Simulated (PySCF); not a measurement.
# Which functional comes closest?

Molecule: `CCCCS`, C4H10S.

Molfile (atoms numbered from 1):
```
C4H10S
     RDKit          3D

 15 14  0  0  0  0  0  0  0  0999 V2000
   -2.0603    0.6715    0.4674 C   0  0  0  0  0  0  0  0  0  0  0  0
   -0.9282    0.0409   -0.3281 C   0  0  0  0  0  0  0  0  0  0  0  0
    0.3667   -0.0787    0.4661 C   0  0  0  0  0  0  0  0  0  0  0  0
    1.4968   -0.7049   -0.3323 C   0  0  0  0  0  0  0  0  0  0  0  0
    3.0375   -0.9516    0.6016 S   0  0  0  0  0  0  0  0  0  0  0  0
   -2.2896    0.0823    1.3697 H   0  0  0  0  0  0  0  0  0  0  0  0
   -2.9833    0.7428   -0.1274 H   0  0  0  0  0  0  0  0  0  0  0  0
   -1.7975    1.6893    0.7980 H   0  0  0  0  0  0  0  0  0  0  0  0
   -0.7425    0.6329   -1.2419 H   0  0  0  0  0  0  0  0  0  0  0  0
   -1.2330   -0.9615   -0.6773 H   0  0  0  0  0  0  0  0  0  0  0  0
    0.6789    0.9226    0.8139 H   0  0  0  0  0  0  0  0  0  0  0  0
    0.1988   -0.6756    1.3788 H   0  0  0  0  0  0  0  0  0  0  0  0
    1.7098   -0.1241   -1.2441 H   0  0  0  0  0  0  0  0  0  0  0  0
    1.2180   -1.7177   -0.6664 H   0  0  0  0  0  0  0  0  0  0  0  0
    3.2951    0.3558    0.8235 H   0  0  0  0  0  0  0  0  0  0  0  0
  1  2  1  0
  2  3  1  0
  3  4  1  0
  4  5  1  0
  1  6  1  0
  1  7  1  0
  1  8  1  0
  2  9  1  0
  2 10  1  0
  3 11  1  0
  3 12  1  0
  4 13  1  0
  4 14  1  0
  5 15  1  0
M  END
```

Geometry PBE0-D3(BJ)/def2-SVP throughout; GIAO in PySCF 2.14.0 with density-fitted response routines, gas phase, one conformer, non-relativistic; equivalent atoms averaged; basis pcSseg-1.

Reference values (measured; solution, not stated per compound (mostly CDCl3 or CCl4); Pretsch, Buehlmann, Badertscher, Structure Determination of Organic Compounds, 4th ed. (2009)): δ(H13/H14) = 2.52 ppm, δ(H11/H12) = 1.59 ppm, δ(H9/H10) = 1.43 ppm, δ(H6/H7/H8) = 0.92 ppm. Computed shifts are taken against TMS, calculated as an isolated molecule at each level.

**Question.** How do the functionals HF, LDA, PBE, BLYP, BP86, OPBE, KT2, KT3, B97-D, B3LYP, PBE0, mPW1PW91, WP04, B97-2, BHandHLYP, CAM-B3LYP, wB97X-D, LC-wPBE perform against the reference? Times are CPU seconds on shared hosts with different chips, so compare them loosely; the GGAs took longer than the global hybrids here, which isn't the general rule, and the cause wasn't traced.

**Answer.** 
```tsv
functional	kind	H13/H14	H11/H12	H9/H10	H6/H7/H8	mean abs. error H	core-s
HF	Hartree–Fock	1.94	1.12	0.98	1.04	0.41	11
LDA	LDA	2.29	1.32	1.22	0.99	0.19	32
PBE	GGA	2.24	1.31	1.21	1.01	0.22	42
BLYP	GGA	2.25	1.34	1.23	1.04	0.21	44
BP86	GGA	2.24	1.31	1.20	1.01	0.22	43
OPBE	GGA	2.21	1.28	1.18	0.99	0.24	42
KT2	GGA	2.25	1.28	1.19	1.02	0.23	41
KT3	GGA	2.22	1.29	1.20	1.02	0.23	44
B97-D	GGA	2.26	1.34	1.22	1.04	0.21	39
B3LYP	global hybrid	2.17	1.28	1.16	1.03	0.26	24
PBE0	global hybrid	2.13	1.24	1.12	1.00	0.28	15
mPW1PW91	global hybrid	2.13	1.24	1.11	1.00	0.29	24
WP04	global hybrid	2.07	1.24	1.08	0.97	0.30	12
B97-2	global hybrid	2.15	1.26	1.13	1.01	0.27	12
BHandHLYP	global hybrid	2.06	1.22	1.08	1.02	0.32	12
CAM-B3LYP	range-separated hybrid	2.08	1.25	1.12	1.02	0.30	16
wB97X-D	range-separated hybrid	2.06	1.21	1.08	1.00	0.32	16
LC-wPBE	range-separated hybrid	1.96	1.17	1.04	0.97	0.35	20
```

For 1H the closest is LDA (0.19 ppm, with BLYP, B97-D, PBE, BP86 practically level) and the furthest HF (0.41 ppm). One molecule is a small sample, and vibrational and solvent effects are absent from the calculation.

Hardware for the timed runs behind this: one thread of Arm Neoverse V1 or Arm Neoverse V2 (where recorded). Some machines were shared with other jobs.
